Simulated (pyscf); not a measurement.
HO–Ge(OH)(OH)–F (SMILES [OH][Ge]([OH])([OH])[F]) + H₂O (SMILES O) -> HO–Ge(OH)(OH)–OH (SMILES [OH][Ge]([OH])([OH])[OH]) + HF (SMILES F), a four-centre exchange (singlet surface; F–Ge, H–O broken, Ge–O, F–H formed). Single points on ωB97X-D3(BJ)/def2-SVP structures (PySCF, gas phase). Energies in kcal/mol from the separated reactants.

Small-basis levels: PySCF, no dispersion term, spherical d functions. AM1 to PM7: differences of heats of formation from MOPAC. GFN2-xTB: tblite. Cost: rough CPU time at the saddle relative to B3LYP/6-31G*+LANL2DZ, from one job on a shared machine.

```
level                   barrier  reaction energy        cost
----------------------  -------  ---------------  ----------
HF/3-21G                    4.2             +8.2         0.1
MP2/6-31G*+LANL2DZ          9.6            +11.0         0.2
BP86/6-31G*+LANL2DZ         2.8            +11.4           1
B3LYP/6-31G*+LANL2DZ        7.4            +12.3           1
M06-2X/6-31G*+LANL2DZ       ___             +9.1           3
PBE/def2-SVP               -1.5             +8.1           3
GFN2-xTB                   16.9            +14.7           –
PM6                         ___            +10.8           –
PM7                        23.7             -4.2           –
ωB97M-D3(BJ)/def2-TZVP      ___             +6.2           –
```

Q: Fill in the missing entries.

A: 
- M06-2X/6-31G*+LANL2DZ, barrier: 4.4
- PM6, barrier: 29.3
- ωB97M-D3(BJ)/def2-TZVP, barrier: 9.7

Against the last row the barrier runs from -11.2 (PBE/def2-SVP) to +19.6 kcal/mol (PM6). At HF/3-21G, MP2/6-31G*+LANL2DZ, BP86/6-31G*+LANL2DZ, B3LYP/6-31G*+LANL2DZ, M06-2X/6-31G*+LANL2DZ, PBE/def2-SVP this geometry lies under one side, so the entry may be no barrier of that level: it is a single point on another level's saddle. ωB97M-D3(BJ)/def2-TZVP has limits of its own. On the reactant side the descent ends in an adduct with a Ge–O contact (not fully relaxed), 8.3 kcal/mol under the separated species and 18.0 kcal/mol under the saddle at ωB97X-D3(BJ)/def2-TZVP. On the product side the descent ends in a bound adduct, 9.7 kcal/mol under the separated species and 13.6 kcal/mol under the saddle at ωB97X-D3(BJ)/def2-TZVP. What is counted as formed (Ge–O) is already present as a longer contact in the reactant adduct; forming that adduct is a step of its own. One saddle was located; it need not be the lowest between these sides. In the def2 sets elements up to Kr have no core potential.
